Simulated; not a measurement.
System: fcc Co (high-temperature phase). Method: PBE-D3(BJ) (PAW).

Numerical settings: plane-wave cutoff 520 eV, 26×26×26 k mesh, Fermi–Dirac smearing 0.05 eV, spin-polarised start, scalar-relativistic PAW data made under PBE.

Computed at the level's own relaxed cell.

Give the computed lattice parameter a.


- lattice parameter a: 3.487 Å

Note: the magnetic order was assumed, not searched for or taken from measurement.

Computed values are for the static lattice.

The result took roughly 27 core-seconds.

The program is a first-principles code.
